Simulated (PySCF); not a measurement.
Continuum solvent and chemical shifts

Molfile (atoms numbered from 1):
```
C3H4F2S
     RDKit          3D

 10 10  0  0  0  0  0  0  0  0999 V2000
   -1.8988    0.3137   -1.1688 F   0  0  0  0  0  0  0  0  0  0  0  0
   -1.1576    0.2494   -0.0331 C   0  0  2  0  0  0  0  0  0  0  0  0
    0.3169    0.5862   -0.2357 C   0  0  0  0  0  0  0  0  0  0  0  0
    0.8875   -0.6958    0.3632 C   0  0  2  0  0  0  0  0  0  0  0  0
    1.7275   -1.3654   -0.4675 F   0  0  0  0  0  0  0  0  0  0  0  0
   -0.7726   -1.4448    0.5450 S   0  0  0  0  0  0  0  0  0  0  0  0
   -1.6787    0.8351    0.7399 H   0  0  0  0  0  0  0  0  0  0  0  0
    0.6635    1.5270    0.2168 H   0  0  0  0  0  0  0  0  0  0  0  0
    0.5336    0.6012   -1.3133 H   0  0  0  0  0  0  0  0  0  0  0  0
    1.3951   -0.5854    1.3339 H   0  0  0  0  0  0  0  0  0  0  0  0
  1  2  1  0
  2  3  1  0
  3  4  1  0
  4  5  1  0
  4  6  1  0
  6  2  1  0
  2  7  1  1
  3  8  1  0
  3  9  1  0
  4 10  1  1
M  END
```

GIAO PBE0/pcSseg-1 in PySCF on one PBE0-D3(BJ)/def2-SVP conformer, non-relativistic, equivalent nuclei averaged. Solvents enter as an IEF-PCM continuum (benzene with ε = 2.3, dichloromethane with ε = 8.9) around the gas-phase geometry. Shifts are referred to CFCl3, TMS, CS2 computed in the same medium.

Gas phase, δ in ppm: F1/F5 -146.6, C2/C4 86.5, C3 50.0, S6 176.4, H7/H10 5.42, H8 3.38, H9 3.31. Dipole moment 2.92 D.

Problem. How does each δ change in the continuum?

Solution. 
```tsv
atoms	environment	Δδ, benzene	Δδ, dichloromethane
F1/F5	fluorine on an sp3 carbon	-2.0	-3.5
C2/C4	sp3 CH bonded to F and S	+0.9	+1.9
C3	sp3 CH2 in a ring	+0.7	+1.4
S6	sulfide sulfur	-6.1	-12.1
H7/H10	hydrogen on an sp3 CH bonded to F and S	+0.13	+0.26
H8	hydrogen on an sp3 CH2 in a ring	+0.16	+0.33
H9	hydrogen on an sp3 CH2 in a ring	+0.03	+0.03
```

Changes are relative to the gas phase. The dipole moment becomes 3.27 D in benzene, 3.63 D in dichloromethane.

Problem. Which of the listed nuclei move most (in ppm), and what does the model miss?

Solution. S6 (sulfide sulfur, -12.1 ppm) in dichloromethane. A continuum only polarises the solute; specific hydrogen bonds, the anisotropy of aromatic solvents and changes of geometry or conformer are outside it.

Time and hardware: 3 timed runs behind this (PBE0/pcSseg-1 NMR shielding; inputs of 10 atoms) took 10 to 21 s of wall time each, on one thread of AMD EPYC (where recorded). Some hosts were shared with other jobs.
